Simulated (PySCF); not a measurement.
Gas-phase reaction: 3 CH3SiF3 = (CH3)3SiF + 2 SiF4

Method: PySCF energies (xtb for GFN2) plus ideal-gas RRHO corrections (1 bar). † marks an energy on the PBE0/def2-TZVP geometry and frequencies; other levels use their own. MP2 freezes the core. 6-31G* has spherical d functions here. All species are closed-shell singlets. B3LYP is the form with VWN-RPA correlation. MP2 isn't extrapolated to the basis-set limit; its ΔH°(298 K) is 48.1 kJ in def2-SVP and 43.8 kJ in def2-TZVPP. The harmonic model lacks anharmonicity and excited electronic states, which grow with temperature; levels with a mode under 35 cm⁻¹ are left out. Internal rotation in CH3SiF3, (CH3)3SiF is treated as a harmonic vibration of one conformer, which makes the entropy rough.

ΔH° and ΔS° at 298 K: B3LYP/6-31G* 67 kJ, -26 J/K; GFN2-xTB 48 kJ, -31 J/K; MP2/def2-SVP† 48 kJ, -26 J/K; r2SCAN/def2-TZVP† 53 kJ, -26 J/K.

With the heat capacities included, give log10 K (1 bar) at 500, 1000, 1400, 1600, 2500 K from B3LYP/6-31G*, GFN2-xTB, MP2/def2-SVP†, r2SCAN/def2-TZVP†.


| T (K) | B3LYP/6-31G* | GFN2-xTB | MP2/def2-SVP† | r2SCAN/def2-TZVP† |
|---|---|---|---|---|
| 500 | -8.4 | -6.7 | -6.4 | -6.8 |
| 1000 | -4.8 | -4.2 | -3.8 | -4.1 |
| 1400 | -3.8 | -3.5 | -3.1 | -3.3 |
| 1600 | -3.5 | -3.3 | -2.9 | -3.0 |
| 2500 | -2.7 | -2.7 | -2.3 | -2.4 |
